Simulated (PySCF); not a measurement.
**From orbital energies to excitation energies**

Species: C3H6N2.
SMILES: `C=N/C=N/C`

Computed with TDDFT CAM-B3LYP/def2-SVPD, vertical, gas phase, core orbitals frozen in the response in PySCF 2.14.0, density-fitted response routines. One conformer (not necessarily the lowest) at the GFN2-xTB geometry, without solvent, vibrations or thermal averaging. Torsions of this conformer, `[CH2:1]=[N:2]/[CH:3]=[N:4]/[CH3:5]`: C1–N2–C3–N4 55°.

Orbital energies (eV): HOMO-3 -11.64, HOMO-2 -10.27, HOMO-1 -8.81, HOMO -8.59, LUMO -0.01, LUMO+1 1.38, LUMO+2 1.84.

Computed singlets:

```csv
state,E (eV),f
S1,4.49,0.036
S2,4.97,0.0034
S3,6.58,0.021
S4,6.71,0.043
S5,6.87,0.309
S6,7.51,0.011
S7,7.59,0.026
S8,7.86,0.046
```

Q: Assign a leading configuration to S1, S2, S4, S5 and S7 and set E beside the orbital difference Δε.

A: 

| state | leading configuration | weight | Δε (eV) | E (eV) | E − Δε (eV) | f | other configurations |
| --- | --- | --- | --- | --- | --- | --- | --- |
| S1 | HOMO→LUMO | 0.85 | 8.58 | 4.49 | -4.09 | 0.036 | H-2→L (8%) |
| S2 | HOMO-1→LUMO | 0.84 | 8.80 | 4.97 | -3.84 | 0.0034 | – |
| S4 | HOMO→LUMO+1 | 0.67 | 9.97 | 6.71 | -3.26 | 0.043 | H-2→L (11%) |
| S5 | HOMO-2→LUMO | 0.65 | 10.26 | 6.87 | -3.39 | 0.309 | H-1→L+1 (13%), H→L (10%) |
| S7 | HOMO-1→LUMO+2 | 0.64 | 10.66 | 7.59 | -3.07 | 0.026 | H-1→L+1 (14%) |

E − Δε runs from -4.09 to -3.07 eV. Among themselves, these states come in the order of their orbital differences.

H and L stand for HOMO and LUMO. The other states: S3 6.58 eV, f 0.021, H-1→L+1 (44%), H-1→L+3 (20%), H-1→L (14%); S6 7.51 eV, f 0.011, H→L+2 (35%), H→L+1 (22%), H→L+3 (19%); S8 7.86 eV, f 0.046, H→L+3 (50%), H→L+2 (17%), H-3→L (15%).

Q: Which computed triplets share their leading configuration (75% or more) with a singlet, and how far apart are the partners?

A: 

```
configuration  triplet  E(T) (eV)  singlet  E(S) (eV)  E(S) − E(T) (eV)
    HOMO→LUMO       T1       3.62       S1       4.49             +0.87
```

The 3 triplets are Tamm–Dancoff values, the singlets full response.

Summed over the main configurations (up to three a state, each over 8%) of all 8 singlets, the electron leaves HOMO with weight 3.05, HOMO-1 with weight 2.53, HOMO-2 with weight 0.85 and HOMO-3 with weight 0.15.

Cost: the TDDFT CAM-B3LYP/def2-SVPD run behind this (11 atoms in its input) took 12 s (wall time) on one thread of Intel Xeon Platinum 8488C, with a peak memory of 0.62 GiB. The host was shared, so the time is rough.
